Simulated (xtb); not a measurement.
xtb input (GFN2-xTB):

```bash
xtb mol.xyz --gfn 2 --ohess tight --chrg 1 --uhf 1
```
mol.xyz:
```
2

Na    -0.65108040    -0.59651347    -0.65570090
Cl     0.71286109     0.58475758     0.68490843
```

End of the output:

```
   ------------------------------------------------------------------------

         :::::::::::::::::::::::::::::::::::::::::::::::::::::
         ::                  THERMODYNAMIC                  ::
         :::::::::::::::::::::::::::::::::::::::::::::::::::::
         :: total free energy          -4.332042478896 Eh   ::
         ::.................................................::
         :: total energy               -4.308717606871 Eh   ::
         :: zero point energy           0.000201649523 Eh   ::
         :: G(RRHO) w/o ZPVE           -0.023526521548 Eh   ::
         :: G(RRHO) contrib.           -0.023324872025 Eh   ::
         :::::::::::::::::::::::::::::::::::::::::::::::::::::

optimized geometry written to: xtbopt.xyz

           -------------------------------------------------
          | TOTAL ENERGY               -4.308717606871 Eh   |
          | TOTAL ENTHALPY             -4.304454349243 Eh   |
          | TOTAL FREE ENERGY          -4.332042478896 Eh   |
Note: The following floating-point exceptions are signalling: IEEE_DENORMAL
normal termination of xtb
          | GRADIENT NORM               0.000006725592 Eh/α |
          | HOMO-LUMO GAP               3.136901713686 eV   |
           -------------------------------------------------

------------------------------------------------------------------------
------------------------------------------------------------------------
 total:
 SCF:
 ANC optimizer:
 analytical hessian:
```
